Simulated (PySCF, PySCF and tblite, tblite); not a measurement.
# C₅H₁₀: conformers and averaged spectra, part 2 of 4

PySCF and tblite. Atoms count from 0.

## 10. Single-point energy, conformer 1: PBE0/def2-TZVP

Job settings and geometry (Å):

```
{"job": {"xc": "PBE0", "basis": "def2-TZVP", "kind": "sp"}, "charge": 0, "multiplicity": 1}
C     -2.204006     0.145738     0.579068
C     -1.279332     0.435132    -0.337702
C     -0.239433    -0.506877    -0.856647
C      1.192843    -0.021983    -0.614300
C      1.562576     0.070751     0.857110
H     -2.267397    -0.850642     1.028513
H     -2.934018     0.888399     0.911834
H     -1.252014     1.450353    -0.756479
H     -0.388131    -0.637425    -1.943688
H     -0.379654    -1.501732    -0.399267
H      1.889201    -0.702463    -1.132179
H      1.324362     0.964574    -1.094301
H      2.595352     0.427122     0.991750
H      0.893720     0.759765     1.395605
H      1.481518    -0.912723     1.348769
```

Output:

```text
coarse grid: 11632 points
cycle   1  E = -196.3191189913  dE =  2.408e-01  |g| = 4.047e-01  |ddm| = 2.569e+00
cycle   2  E = -196.3102122847  dE =  8.907e-03  |g| = 4.522e-01  |ddm| = 6.854e-01
cycle   3  E = -196.3640626797  dE = -5.385e-02  |g| = 3.405e-02  |ddm| = 3.965e-01
cycle   4  E = -196.3641660735  dE = -1.034e-04  |g| = 2.696e-02  |ddm| = 4.506e-02
cycle   5  E = -196.3643347045  dE = -1.686e-04  |g| = 7.697e-03  |ddm| = 2.085e-02
cycle   6  E = -196.3643496571  dE = -1.495e-05  |g| = 1.314e-03  |ddm| = 6.006e-03
cycle   7  E = -196.3643500589  dE = -4.017e-07  |g| = 3.824e-04  |ddm| = 1.250e-03
final grid: 109760 points
cycle   8  E = -196.3515606292  dE = -6.078e-05  |g| = 7.441e-03  |ddm| = 5.695e-02
cycle   9  E = -196.3515561412  dE =  4.488e-06  |g| = 8.449e-03  |ddm| = 1.264e-02
cycle  10  E = -196.3515745059  dE = -1.836e-05  |g| = 8.996e-04  |ddm| = 6.717e-03
cycle  11  E = -196.3515746695  dE = -1.636e-07  |g| = 4.101e-04  |ddm| = 8.342e-04
cycle  12  E = -196.3515747107  dE = -4.122e-08  |g| = 7.873e-05  |ddm| = 2.987e-04
cycle  13  E = -196.3515747123  dE = -1.511e-09  |g| = 1.991e-05  |ddm| = 8.580e-05
cycle  14  E = -196.3515747123  dE = -9.663e-11  |g| = 4.409e-06  |ddm| = 1.787e-05
converged SCF energy = -196.3515747123
```

It took 11 s on 1 thread of Arm Neoverse V2, shared host; peak memory 0.89 GiB.

Key values: HOMO -7.33 eV, LUMO 0.32 eV; dipole 0.43 D.

## 11. Shieldings, conformer 2: PBE0/pcSseg-1

Job settings and geometry (Å):

```
{"job": {"xc": "PBE0", "basis": "pcSseg-1", "kind": "nmr", "pop": false}, "charge": 0, "multiplicity": 1}
C      2.622903     0.113936    -0.590195
C      1.537457    -0.555986    -0.200246
C      0.290966     0.056817     0.354178
C     -0.951686    -0.242046    -0.484617
C     -2.224358     0.344698     0.104352
H      2.676009     1.205238    -0.516071
H      3.499268    -0.399618    -0.994312
H      1.529641    -1.649899    -0.297622
H      0.423053     1.147945     0.450215
H      0.123697    -0.326379     1.378439
H     -0.793940     0.145858    -1.505331
H     -1.060779    -1.335398    -0.592996
H     -3.101875     0.115380    -0.518892
H     -2.418790    -0.053485     1.113249
H     -2.155980     1.440929     0.191733
```

Output:

```text
coarse grid: 11632 points
cycle   1  E = -196.1869739704  dE =  2.511e-01  |g| = 3.729e-01  |ddm| = 3.180e+00
cycle   2  E = -196.1847879867  dE =  2.186e-03  |g| = 3.955e-01  |ddm| = 6.594e-01
cycle   3  E = -196.2267191169  dE = -4.193e-02  |g| = 2.290e-02  |ddm| = 3.388e-01
cycle   4  E = -196.2267700678  dE = -5.095e-05  |g| = 1.733e-02  |ddm| = 3.573e-02
cycle   5  E = -196.2268426176  dE = -7.255e-05  |g| = 4.456e-03  |ddm| = 1.654e-02
cycle   6  E = -196.2268470124  dE = -4.395e-06  |g| = 1.743e-03  |ddm| = 4.436e-03
final grid: 109760 points
cycle   7  E = -196.2576292331  dE = -2.599e-05  |g| = 7.870e-03  |ddm| = 2.259e-02
cycle   8  E = -196.2576244535  dE =  4.780e-06  |g| = 9.068e-03  |ddm| = 1.303e-02
cycle   9  E = -196.2576453885  dE = -2.093e-05  |g| = 8.892e-04  |ddm| = 6.889e-03
cycle  10  E = -196.2576455798  dE = -1.913e-07  |g| = 2.065e-04  |ddm| = 8.068e-04
cycle  11  E = -196.2576455896  dE = -9.755e-09  |g| = 7.714e-05  |ddm| = 2.270e-04
cycle  12  E = -196.2576455911  dE = -1.511e-09  |g| = 1.261e-05  |ddm| = 7.153e-05
cycle  13  E = -196.2576455911  dE = -3.865e-11  |g| = 1.485e-06  |ddm| = 1.270e-05
converged SCF energy = -196.2576455911

GIAO shielding tensors (ppm)
atom      isotropic    diamagn.    paramagn.     s11        s22        s33       span
  0 C       62.494     253.876    -191.383    -50.251     84.922    152.811    203.062
  1 C       35.442     255.743    -220.301    -89.381     43.348    152.359    241.740
  2 C      142.823     248.319    -105.496    124.680    139.625    164.164     39.484
  3 C      157.356     248.197     -90.841    146.359    155.636    170.071     23.712
  4 C      167.859     245.665     -77.806    157.182    161.002    185.393     28.210
  5 H       25.932      31.087      -5.155     22.642     25.314     29.839      7.198
  6 H       26.063      28.177      -2.114     23.236     25.019     29.934      6.698
  7 H       25.251      31.060      -5.809     22.934     24.493     28.326      5.392
  8 H       29.496      33.112      -3.616     25.924     29.545     33.021      7.097
  9 H       29.278      31.731      -2.453     25.580     28.909     33.345      7.765
 10 H       30.143      31.650      -1.508     25.870     29.683     34.875      9.005
 11 H       29.962      31.636      -1.675     25.380     29.502     35.003      9.623
 12 H       30.045      27.736       2.309     25.678     27.341     37.116     11.438
 13 H       30.388      29.206       1.182     26.535     28.410     36.220      9.685
 14 H       30.346      29.390       0.956     26.268     28.598     36.173      9.905
```

Wall time 8.8 s (1 thread of Arm Neoverse V2, shared host); peak memory 0.66 GiB.

This run: HOMO -7.35 eV, LUMO 0.45 eV; dipole 0.41 D.

## 12. Single-point energy, conformer 2: PBE0/def2-TZVP

Changed since step 11:

```diff
@@ -1,2 +1,2 @@
-{"job": {"xc": "PBE0", "basis": "pcSseg-1", "kind": "nmr", "pop": false}, "charge": 0, "multiplicity": 1}
+{"job": {"xc": "PBE0", "basis": "def2-TZVP", "kind": "sp"}, "charge": 0, "multiplicity": 1}
 C      2.622903     0.113936    -0.590195
```

Output:

```text
coarse grid: 11632 points
cycle   1  E = -196.3202121114  dE =  2.406e-01  |g| = 4.002e-01  |ddm| = 2.567e+00
cycle   2  E = -196.3148699379  dE =  5.342e-03  |g| = 4.326e-01  |ddm| = 6.673e-01
cycle   3  E = -196.3645096434  dE = -4.964e-02  |g| = 2.531e-02  |ddm| = 3.751e-01
cycle   4  E = -196.3645460455  dE = -3.640e-05  |g| = 2.216e-02  |ddm| = 3.509e-02
cycle   5  E = -196.3646650204  dE = -1.190e-04  |g| = 5.273e-03  |ddm| = 1.675e-02
cycle   6  E = -196.3646713559  dE = -6.335e-06  |g| = 1.805e-03  |ddm| = 4.285e-03
final grid: 109760 points
cycle   7  E = -196.3520323023  dE = -5.917e-05  |g| = 8.073e-03  |ddm| = 5.203e-02
cycle   8  E = -196.3520270704  dE =  5.232e-06  |g| = 9.236e-03  |ddm| = 1.244e-02
cycle   9  E = -196.3520483788  dE = -2.131e-05  |g| = 8.906e-04  |ddm| = 6.415e-03
cycle  10  E = -196.3520485386  dE = -1.598e-07  |g| = 3.775e-04  |ddm| = 7.812e-04
cycle  11  E = -196.3520485739  dE = -3.529e-08  |g| = 9.552e-05  |ddm| = 3.116e-04
cycle  12  E = -196.3520485762  dE = -2.257e-09  |g| = 2.202e-05  |ddm| = 7.954e-05
cycle  13  E = -196.3520485763  dE = -1.186e-10  |g| = 2.791e-06  |ddm| = 1.824e-05
converged SCF energy = -196.3520485763
```

Run time: 9.4 s. Hardware: 1 thread of Arm Neoverse V2, shared host; peak memory 0.9 GiB.

In short: HOMO -7.32 eV, LUMO 0.37 eV; dipole 0.43 D.

## 13. Shieldings, conformer 3: PBE0/pcSseg-1

Job settings and geometry (Å):

```
{"job": {"xc": "PBE0", "basis": "pcSseg-1", "kind": "nmr", "pop": false}, "charge": 0, "multiplicity": 1}
C     -2.418251     0.087198    -0.368614
C     -1.293019     0.243851     0.330307
C     -0.238457    -0.804459     0.505711
C      1.105899    -0.454166    -0.141635
C      1.787970     0.771757     0.447094
H     -2.652780    -0.860225    -0.865622
H     -3.148435     0.894646    -0.469584
H     -1.107170     1.212285     0.811225
H     -0.604591    -1.758020     0.091769
H     -0.074384    -0.974081     1.586330
H      1.774743    -1.325563    -0.042128
H      0.950616    -0.309661    -1.224432
H      1.947364     0.657779     1.531683
H      2.771527     0.940503    -0.016232
H      1.194555     1.686143     0.293843
```

Output:

```text
coarse grid: 11632 points
cycle   1  E = -196.1851173119  dE =  2.499e-01  |g| = 3.747e-01  |ddm| = 3.172e+00
cycle   2  E = -196.1815234841  dE =  3.594e-03  |g| = 4.038e-01  |ddm| = 6.653e-01
cycle   3  E = -196.2250906866  dE = -4.357e-02  |g| = 2.914e-02  |ddm| = 3.495e-01
cycle   4  E = -196.2251549081  dE = -6.422e-05  |g| = 2.325e-02  |ddm| = 4.194e-02
cycle   5  E = -196.2252855242  dE = -1.306e-04  |g| = 6.083e-03  |ddm| = 2.112e-02
cycle   6  E = -196.2252944637  dE = -8.939e-06  |g| = 1.453e-03  |ddm| = 5.151e-03
final grid: 109760 points
cycle   7  E = -196.2564655483  dE = -2.886e-05  |g| = 7.923e-03  |ddm| = 2.567e-02
cycle   8  E = -196.2564611724  dE =  4.376e-06  |g| = 8.979e-03  |ddm| = 1.346e-02
cycle   9  E = -196.2564821623  dE = -2.099e-05  |g| = 5.402e-04  |ddm| = 7.218e-03
cycle  10  E = -196.2564822218  dE = -5.954e-08  |g| = 2.457e-04  |ddm| = 6.341e-04
cycle  11  E = -196.2564822362  dE = -1.437e-08  |g| = 7.194e-05  |ddm| = 2.106e-04
cycle  12  E = -196.2564822374  dE = -1.229e-09  |g| = 1.867e-05  |ddm| = 6.575e-05
cycle  13  E = -196.2564822375  dE = -8.725e-11  |g| = 1.863e-06  |ddm| = 1.824e-05
converged SCF energy = -196.2564822375

GIAO shielding tensors (ppm)
atom      isotropic    diamagn.    paramagn.     s11        s22        s33       span
  0 C       61.364     253.846    -192.482    -51.334     83.280    152.145    203.479
  1 C       37.127     256.918    -219.791    -92.807     40.828    163.359    256.166
  2 C      145.193     247.142    -101.949    135.032    145.556    154.992     19.960
  3 C      157.492     247.062     -89.570    150.315    153.463    168.697     18.382
  4 C      170.366     247.231     -76.865    156.324    170.741    184.031     27.707
  5 H       25.924      30.746      -4.822     22.534     25.365     29.873      7.339
  6 H       25.995      29.046      -3.051     23.084     24.941     29.959      6.874
  7 H       24.969      32.150      -7.180     22.276     23.469     29.163      6.887
  8 H       29.202      31.771      -2.569     25.228     28.301     34.078      8.850
  9 H       29.320      30.652      -1.332     26.019     28.082     33.860      7.842
 10 H       29.759      30.407      -0.649     24.600     28.808     35.869     11.269
 11 H       30.072      31.440      -1.368     25.742     29.325     35.149      9.407
 12 H       30.556      29.555       1.001     26.922     28.289     36.458      9.536
 13 H       30.186      28.329       1.857     25.792     27.544     37.223     11.431
 14 H       30.072      30.584      -0.511     25.445     29.320     35.452     10.007
```

Run time: 9.3 s. Hardware: 1 thread of Arm Neoverse V2, shared host; peak memory 0.66 GiB.

This run: HOMO -7.35 eV, LUMO 0.36 eV; dipole 0.41 D.

## 14. Single-point energy, conformer 3: PBE0/def2-TZVP

Changed since step 13:

```diff
@@ -1,2 +1,2 @@
-{"job": {"xc": "PBE0", "basis": "pcSseg-1", "kind": "nmr", "pop": false}, "charge": 0, "multiplicity": 1}
+{"job": {"xc": "PBE0", "basis": "def2-TZVP", "kind": "sp"}, "charge": 0, "multiplicity": 1}
 C     -2.418251     0.087198    -0.368614
```

Output:

```text
coarse grid: 11632 points
cycle   1  E = -196.3184591661  dE =  2.395e-01  |g| = 4.022e-01  |ddm| = 2.564e+00
cycle   2  E = -196.3112326502  dE =  7.227e-03  |g| = 4.425e-01  |ddm| = 6.781e-01
cycle   3  E = -196.3629810301  dE = -5.175e-02  |g| = 3.398e-02  |ddm| = 3.909e-01
cycle   4  E = -196.3630300675  dE = -4.904e-05  |g| = 3.061e-02  |ddm| = 4.434e-02
cycle   5  E = -196.3632594185  dE = -2.294e-04  |g| = 6.392e-03  |ddm| = 2.197e-02
cycle   6  E = -196.3632692940  dE = -9.876e-06  |g| = 1.381e-03  |ddm| = 4.870e-03
final grid: 109760 points
cycle   7  E = -196.3507226016  dE = -6.509e-05  |g| = 8.027e-03  |ddm| = 7.514e-02
cycle   8  E = -196.3507181434  dE =  4.458e-06  |g| = 8.955e-03  |ddm| = 1.342e-02
cycle   9  E = -196.3507386846  dE = -2.054e-05  |g| = 6.127e-04  |ddm| = 6.877e-03
cycle  10  E = -196.3507387470  dE = -6.243e-08  |g| = 3.622e-04  |ddm| = 7.154e-04
cycle  11  E = -196.3507387787  dE = -3.171e-08  |g| = 9.100e-05  |ddm| = 2.604e-04
cycle  12  E = -196.3507387806  dE = -1.906e-09  |g| = 2.714e-05  |ddm| = 7.751e-05
cycle  13  E = -196.3507387808  dE = -1.839e-10  |g| = 3.162e-06  |ddm| = 2.131e-05
converged SCF energy = -196.3507387808
```

Wall time 9.8 s (1 thread of Arm Neoverse V2, shared host); peak memory 0.9 GiB.

In short: HOMO -7.33 eV, LUMO 0.29 eV; dipole 0.44 D.

## 15. Shieldings, conformer 4: PBE0/pcSseg-1

Job settings and geometry (Å):

```
{"job": {"xc": "PBE0", "basis": "pcSseg-1", "kind": "nmr", "pop": false}, "charge": 0, "multiplicity": 1}
C      2.239080     0.204591     0.887426
C      1.582802     0.685975    -0.169877
C      0.105327     0.632158    -0.408658
C     -0.729750    -0.038111     0.670327
C     -2.214637    -0.054981     0.344375
H      1.727091    -0.296161     1.714121
H      3.325615     0.295477     0.965149
H      2.163462     1.177039    -0.961265
H     -0.071342     0.128441    -1.378204
H     -0.258582     1.665246    -0.567832
H     -0.370566    -1.070708     0.819427
H     -0.565676     0.479807     1.630719
H     -2.798147    -0.541590     1.140771
H     -2.609826     0.966510     0.219904
H     -2.413123    -0.599890    -0.593029
```

Output:

```text
coarse grid: 11632 points
cycle   1  E = -196.1852241555  dE =  2.634e-01  |g| = 3.793e-01  |ddm| = 3.213e+00
cycle   2  E = -196.1808285703  dE =  4.396e-03  |g| = 4.122e-01  |ddm| = 6.858e-01
cycle   3  E = -196.2261419152  dE = -4.531e-02  |g| = 2.440e-02  |ddm| = 3.565e-01
cycle   4  E = -196.2261978644  dE = -5.595e-05  |g| = 1.897e-02  |ddm| = 3.615e-02
cycle   5  E = -196.2262819986  dE = -8.413e-05  |g| = 4.906e-03  |ddm| = 1.676e-02
cycle   6  E = -196.2262872677  dE = -5.269e-06  |g| = 1.722e-03  |ddm| = 4.784e-03
final grid: 109760 points
cycle   7  E = -196.2571546368  dE = -3.336e-05  |g| = 8.499e-03  |ddm| = 3.051e-02
cycle   8  E = -196.2571448814  dE =  9.755e-06  |g| = 1.049e-02  |ddm| = 1.601e-02
cycle   9  E = -196.2571736702  dE = -2.879e-05  |g| = 1.360e-03  |ddm| = 9.108e-03
cycle  10  E = -196.2571741325  dE = -4.623e-07  |g| = 2.362e-04  |ddm| = 1.156e-03
cycle  11  E = -196.2571741456  dE = -1.302e-08  |g| = 7.144e-05  |ddm| = 2.550e-04
cycle  12  E = -196.2571741468  dE = -1.231e-09  |g| = 1.816e-05  |ddm| = 7.179e-05
cycle  13  E = -196.2571741469  dE = -7.776e-11  |g| = 1.210e-06  |ddm| = 1.710e-05
converged SCF energy = -196.2571741469

GIAO shielding tensors (ppm)
atom      isotropic    diamagn.    paramagn.     s11        s22        s33       span
  0 C       65.391     255.202    -189.811    -48.861     77.044    167.991    216.851
  1 C       36.430     254.818    -218.388    -87.266     41.674    154.883    242.148
  2 C      146.980     249.488    -102.508    132.917    139.528    168.494     35.577
  3 C      163.973     248.730     -84.758    162.092    162.610    167.216      5.125
  4 C      168.404     244.991     -76.587    157.816    161.754    185.642     27.826
  5 H       26.046      32.276      -6.230     23.088     24.403     30.646      7.558
  6 H       25.987      28.107      -2.120     23.663     25.030     29.267      5.604
  7 H       24.978      29.843      -4.866     23.029     24.397     27.506      4.477
  8 H       29.348      32.065      -2.717     25.045     29.025     33.975      8.930
  9 H       29.343      31.364      -2.021     25.044     29.003     33.982      8.938
 10 H       29.923      32.826      -2.903     25.004     29.734     35.031     10.027
 11 H       29.932      32.100      -2.168     25.037     29.706     35.052     10.015
 12 H       29.987      27.875       2.112     25.396     27.513     37.051     11.655
 13 H       30.345      28.794       1.551     26.373     28.281     36.382     10.008
 14 H       30.345      29.287       1.058     26.380     28.267     36.388     10.007
```

Wall time 9.3 s (1 thread of Arm Neoverse V2, shared host); peak memory 0.67 GiB.

This run: HOMO -7.32 eV, LUMO 0.56 eV; dipole 0.43 D.

## 16. Single-point energy, conformer 4: PBE0/def2-TZVP

Changed since step 15:

```diff
@@ -1,2 +1,2 @@
-{"job": {"xc": "PBE0", "basis": "pcSseg-1", "kind": "nmr", "pop": false}, "charge": 0, "multiplicity": 1}
+{"job": {"xc": "PBE0", "basis": "def2-TZVP", "kind": "sp"}, "charge": 0, "multiplicity": 1}
 C      2.239080     0.204591     0.887426
```

Output:

```text
coarse grid: 11632 points
cycle   1  E = -196.3185036230  dE =  2.530e-01  |g| = 4.067e-01  |ddm| = 2.575e+00
cycle   2  E = -196.3103468900  dE =  8.157e-03  |g| = 4.509e-01  |ddm| = 6.575e-01
cycle   3  E = -196.3640906472  dE = -5.374e-02  |g| = 2.541e-02  |ddm| = 3.669e-01
cycle   4  E = -196.3641625327  dE = -7.189e-05  |g| = 1.909e-02  |ddm| = 3.337e-02
cycle   5  E = -196.3642476909  dE = -8.516e-05  |g| = 4.432e-03  |ddm| = 1.381e-02
cycle   6  E = -196.3642516092  dE = -3.918e-06  |g| = 1.850e-03  |ddm| = 3.610e-03
final grid: 109760 points
cycle   7  E = -196.3514638324  dE = -7.429e-05  |g| = 8.691e-03  |ddm| = 8.144e-02
cycle   8  E = -196.3514524181  dE =  1.141e-05  |g| = 1.083e-02  |ddm| = 1.528e-02
cycle   9  E = -196.3514827531  dE = -3.034e-05  |g| = 1.557e-03  |ddm| = 7.985e-03
cycle  10  E = -196.3514833293  dE = -5.762e-07  |g| = 3.876e-04  |ddm| = 1.195e-03
cycle  11  E = -196.3514833656  dE = -3.627e-08  |g| = 8.578e-05  |ddm| = 3.484e-04
cycle  12  E = -196.3514833673  dE = -1.721e-09  |g| = 2.694e-05  |ddm| = 8.204e-05
cycle  13  E = -196.3514833675  dE = -1.746e-10  |g| = 2.611e-06  |ddm| = 2.207e-05
converged SCF energy = -196.3514833675
```

Run time: 9.8 s. Hardware: 1 thread of Arm Neoverse V2, shared host; peak memory 0.9 GiB.

In short: HOMO -7.30 eV, LUMO 0.47 eV; dipole 0.44 D.

## 17. Shieldings, conformer 5: PBE0/pcSseg-1

Job settings and geometry (Å):

```
{"job": {"xc": "PBE0", "basis": "pcSseg-1", "kind": "nmr", "pop": false}, "charge": 0, "multiplicity": 1}
C      1.705811     0.972521    -0.570489
C      1.535315    -0.141151     0.143928
C      0.337330    -1.044283     0.148756
C     -0.911586    -0.541548    -0.566388
C     -1.628326     0.589792     0.157421
H      0.933235     1.362518    -1.239234
H      2.637275     1.541281    -0.513236
H      2.359477    -0.468113     0.790858
H      0.086777    -1.285990     1.198503
H      0.650471    -2.010552    -0.289008
H     -0.647361    -0.230012    -1.591805
H     -1.606425    -1.388948    -0.687865
H     -2.513558     0.927863    -0.402571
H     -1.970418     0.264253     1.153109
H     -0.972431     1.460357     0.306461
```

Output:

```text
coarse grid: 11632 points
cycle   1  E = -196.1825677135  dE =  2.608e-01  |g| = 3.822e-01  |ddm| = 3.198e+00
cycle   2  E = -196.1758156606  dE =  6.752e-03  |g| = 4.258e-01  |ddm| = 6.957e-01
cycle   3  E = -196.2238808792  dE = -4.807e-02  |g| = 2.592e-02  |ddm| = 3.722e-01
cycle   4  E = -196.2239868526  dE = -1.060e-04  |g| = 1.461e-02  |ddm| = 3.633e-02
cycle   5  E = -196.2240325976  dE = -4.574e-05  |g| = 5.877e-03  |ddm| = 1.520e-02
cycle   6  E = -196.2240405271  dE = -7.930e-06  |g| = 1.539e-03  |ddm| = 5.155e-03
final grid: 109760 points
cycle   7  E = -196.2555807139  dE = -3.590e-05  |g| = 8.319e-03  |ddm| = 2.682e-02
cycle   8  E = -196.2555716181  dE =  9.096e-06  |g| = 1.024e-02  |ddm| = 1.530e-02
cycle   9  E = -196.2555988660  dE = -2.725e-05  |g| = 1.279e-03  |ddm| = 8.716e-03
cycle  10  E = -196.2555992572  dE = -3.912e-07  |g| = 3.057e-04  |ddm| = 1.130e-03
cycle  11  E = -196.2555992805  dE = -2.329e-08  |g| = 6.182e-05  |ddm| = 3.056e-04
cycle  12  E = -196.2555992814  dE = -8.745e-10  |g| = 2.049e-05  |ddm| = 6.969e-05
converged SCF energy = -196.2555992814

GIAO shielding tensors (ppm)
atom      isotropic    diamagn.    paramagn.     s11        s22        s33       span
  0 C       65.203     255.824    -190.621    -51.383     77.098    169.894    221.277
  1 C       38.597     255.408    -216.812    -86.185     45.989    155.986    242.172
  2 C      149.358     247.839     -98.482    137.409    147.655    163.008     25.599
  3 C      165.528     247.371     -81.843    156.227    166.037    174.319     18.093
  4 C      170.623     247.632     -77.009    154.801    171.002    186.068     31.268
  5 H       25.981      32.498      -6.517     22.836     24.716     30.392      7.556
  6 H       25.883      28.663      -2.780     23.424     25.063     29.162      5.738
  7 H       25.173      30.027      -4.855     23.132     24.854     27.532      4.400
  8 H       29.414      31.124      -1.710     25.361     28.614     34.268      8.907
  9 H       28.974      29.804      -0.830     24.205     27.558     35.157     10.952
 10 H       29.564      31.660      -2.096     26.355     27.720     34.616      8.261
 11 H       29.890      30.151      -0.261     24.626     28.605     36.439     11.814
 12 H       30.294      28.899       1.395     25.975     27.512     37.395     11.421
 13 H       30.681      29.981       0.700     26.603     28.390     37.050     10.447
 14 H       29.896      31.159      -1.263     24.808     30.215     34.665      9.857
```

It took 9 s on 1 thread of Arm Neoverse V2, shared host; peak memory 0.67 GiB.

This run: HOMO -7.29 eV, LUMO 0.49 eV; dipole 0.46 D.

## 18. Single-point energy, conformer 5: PBE0/def2-TZVP

Changed since step 17:

```diff
@@ -1,2 +1,2 @@
-{"job": {"xc": "PBE0", "basis": "pcSseg-1", "kind": "nmr", "pop": false}, "charge": 0, "multiplicity": 1}
+{"job": {"xc": "PBE0", "basis": "def2-TZVP", "kind": "sp"}, "charge": 0, "multiplicity": 1}
 C      1.705811     0.972521    -0.570489
```

Output:

```text
coarse grid: 11632 points
cycle   1  E = -196.3157675683  dE =  2.505e-01  |g| = 4.102e-01  |ddm| = 2.573e+00
cycle   2  E = -196.3042575839  dE =  1.151e-02  |g| = 4.679e-01  |ddm| = 6.731e-01
cycle   3  E = -196.3617879281  dE = -5.753e-02  |g| = 2.993e-02  |ddm| = 3.844e-01
cycle   4  E = -196.3619533928  dE = -1.655e-04  |g| = 1.513e-02  |ddm| = 3.998e-02
cycle   5  E = -196.3620058550  dE = -5.246e-05  |g| = 4.557e-03  |ddm| = 1.355e-02
cycle   6  E = -196.3620104534  dE = -4.598e-06  |g| = 1.272e-03  |ddm| = 3.638e-03
final grid: 109760 points
cycle   7  E = -196.3496237903  dE = -7.659e-05  |g| = 8.232e-03  |ddm| = 9.364e-02
cycle   8  E = -196.3496158568  dE =  7.933e-06  |g| = 9.819e-03  |ddm| = 1.518e-02
cycle   9  E = -196.3496406016  dE = -2.474e-05  |g| = 1.339e-03  |ddm| = 7.538e-03
cycle  10  E = -196.3496409966  dE = -3.950e-07  |g| = 4.661e-04  |ddm| = 1.178e-03
cycle  11  E = -196.3496410500  dE = -5.341e-08  |g| = 9.328e-05  |ddm| = 4.079e-04
cycle  12  E = -196.3496410522  dE = -2.148e-09  |g| = 2.330e-05  |ddm| = 1.043e-04
cycle  13  E = -196.3496410523  dE = -1.278e-10  |g| = 4.858e-06  |ddm| = 2.143e-05
converged SCF energy = -196.3496410523
```

Run time: 9.6 s. Hardware: 1 thread of Arm Neoverse V2, shared host; peak memory 0.9 GiB.

Key values: HOMO -7.27 eV, LUMO 0.40 eV; dipole 0.49 D.

(Continued in part 3 of 4.)
